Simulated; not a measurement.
Molecule: C₃H₁₁NOSi (charge 0, singlet). 
Structure (B3LYP-D3(BJ)/def2-TZVP minimum search):
```xyz
17

C     -2.3364     0.6751    -0.7948
C     -1.8819    -0.5448     0.0015
N     -0.8110    -0.2688     0.9501
Si     0.8453    -0.6441     0.7571
O      1.8046     0.4749     0.0153
C      1.6850     0.8477    -1.3441
H     -1.5147     1.0819    -1.3865
H     -3.1537     0.4162    -1.4723
H     -2.6909     1.4641    -0.1274
H     -1.5283    -1.3195    -0.6832
H     -2.7402    -0.9737     0.5298
H     -1.0841     0.3623     1.6891
H      0.8724    -1.8828    -0.0599
H      1.4575    -0.7798     2.0913
H      2.6027     1.3539    -1.6449
H      0.8450     1.5333    -1.4910
H      1.5409    -0.0243    -1.9925
```


Quantity: enthalpy of formation at 298 K (from the atomisation energy, B3LYP-D3(BJ)/def2-TZVP harmonic zero-point and thermal terms from the program, and the atoms' enthalpies of formation in the G2/97 table, which holds older values for B and Si; no spin-orbit terms, and no core term in the frozen-core levels), in eV. Correlated levels leave the core frozen unless marked. Open shells are spin-unrestricted. No spin-orbit coupling. Non-relativistic. The coupled-cluster limit lacks core correlation, which all-electron functionals hold. Basis-set limits of correlation are two-point, X^-3; Hartree-Fock from the larger set.

| level | program | enthalpy of formation at 298 K (eV) | minus last row |
|---|---|---|---|
| HF/cc-pV(Q+d)Z | unnamed code | 13.67 | 17.48 |
| SVWN5/def2-TZVPD | unnamed code | -12.66 | -8.85 |
| B3LYP-D4/def2-TZVPD | unnamed code + dftd4 | -3.84 | -0.03 |
| PBE0/STO-3G | unnamed code | -14.51 | -10.70 |
| PBE0-D3(BJ)/def2-TZVP | unnamed code + dftd3 | -3.67 | 0.14 |
| BHLYP-D3(BJ)/def2-TZVPD | unnamed code + dftd3 | -2.28 | 1.53 |
| r2SCANh-D4/def2-TZVPD | unnamed code + dftd4 | -3.31 | 0.50 |
| LC-wPBE/def2-TZVPD | unnamed code | -3.43 | 0.38 |
| wB97M-V/def2-TZVPD | unnamed code | -3.89 | -0.08 |
| B2GP-PLYP-D4/def2-TZVPD | unnamed code + dftd4 | -2.89 | 0.92 |
| B2PLYP-D4/def2-TZVPD | unnamed code + dftd4 | -3.13 | 0.68 |
| MP2/aug-cc-pV(D+d)Z | unnamed code | 0.04 | 3.85 |
| MP2/cc-pV(D+d)Z | unnamed code | 0.99 | 4.80 |
| MP2/cc-pV(Q+d)Z | unnamed code | -3.82 | -0.01 |
| RI-MP2/cc-pV(Q+d)Z | unnamed code | -3.81 | 0.00 |
| CCSD/cc-pV(D+d)Z | unnamed code | 2.10 | 5.91 |
| CCSD/cc-pV(T+d)Z | unnamed code | -1.30 | 2.51 |
| CCSD(T)/STO-3G | unnamed code | -3.40 | 0.41 |
| CCSD(T)/6-31G | unnamed code | 7.56 | 11.37 |
| CCSD(T)/cc-pV(Q+d)Z | unnamed code | -3.16 | 0.65 |
| CCSD(T)/CBS(cc-pV(T+d)Z,cc-pV(Q+d)Z) | unnamed code | -3.81 | 0.00 |
